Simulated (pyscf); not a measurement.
## Four-centre exchange: `[CH3][TeH]` + `[TeH2]` → `[CH3][Te][TeH]` + `[H][H]`

Gas phase, singlet surface, charge 0. Bonds broken: Te2–H6, Te7–H8. Bonds formed: Te2–Te7, H6–H8. Optimised with ωB97X-D3(BJ)/def2-SVP in PySCF.

Transition state (Å):

```xyz
9

C      0.9846     0.6996    -0.8620
Te     0.9052    -1.3198    -0.1507
H      0.4803     1.3575    -0.1396
H      0.4670     0.7510    -1.8291
H      2.0333     0.9984    -0.9917
H      0.3720    -0.5133     1.6561
Te    -1.9301    -0.7122     0.8729
H     -0.3801    -0.1557     2.0529
H     -2.5091     0.1827     2.1827
```

One imaginary mode, 2322i cm⁻¹; descent along it reached the two sides named, in the forms told below.

```tsv
bond	change	reactant side (Å)	saddle	product side
Te2–H6	breaks	1.657	2.049	3.2
Te7–H8	breaks	1.652	2.026	4.2
Te2–Te7	forms	3.7	3.1	2.7
H6–H8	forms	4.1	0.922	0.762
```

Electronic energies relative to the separated reactants (eV):

```csv
level,barrier,reaction energy,reverse barrier
ωB97X-D3(BJ)/def2-TZVP,2.31,-0.87,3.18
PBE/def2-TZVP,1.79,-0.57,2.37
r²SCAN/def2-TZVP,2.00,-0.59,2.59
B3LYP-D3(BJ)/def2-TZVP,2.04,-0.60,2.64
PBE0-D3(BJ)/def2-TZVP,2.04,-0.60,2.64
M06-2X/def2-TZVP,2.34,-0.65,2.99
ωB97M-D3(BJ)/def2-TZVP,2.52,-0.45,2.96
HF/def2-TZVP,3.54,-0.30,3.84
```

With ωB97M-D3(BJ)/def2-TZVP energies and thermal terms (ideal gas, 1 atm, RRHO with modes under 100 cm⁻¹ raised to 100, one conformer, R ln 2 for chiral ones without a mode under 150 cm⁻¹), in eV:

```json
[
 {"T (K)": "298", "ΔH‡": "2.47", "ΔG‡": "2.93", "ΔH": "-0.44", "ΔG": "-0.34"},
 {"T (K)": "600", "ΔH‡": "2.49", "ΔG‡": "3.39", "ΔH": "-0.40", "ΔG": "-0.26"},
 {"T (K)": "900", "ΔH‡": "2.53", "ΔG‡": "3.83", "ΔH": "-0.36", "ΔG": "-0.21"},
 {"T (K)": "1200", "ΔH‡": "2.56", "ΔG‡": "4.26", "ΔH": "-0.34", "ΔG": "-0.16"}
]
```

On the reactant side the descent ends in a complex (not fully relaxed), 0.20 eV under the separated species and 2.51 eV under the saddle at ωB97X-D3(BJ)/def2-TZVP. From the product side, H₃C–Te• + TeH• + H₂ lies, by one bond made or cut, 0.95 eV under this saddle at ωB97M-D3(BJ)/def2-TZVP. One saddle was located; it need not be the lowest between these sides. One closed-shell reference is unstable to symmetry breaking; treat the single-reference values with care. Elements past Kr carry the def2 core potentials, without spin-orbit coupling.
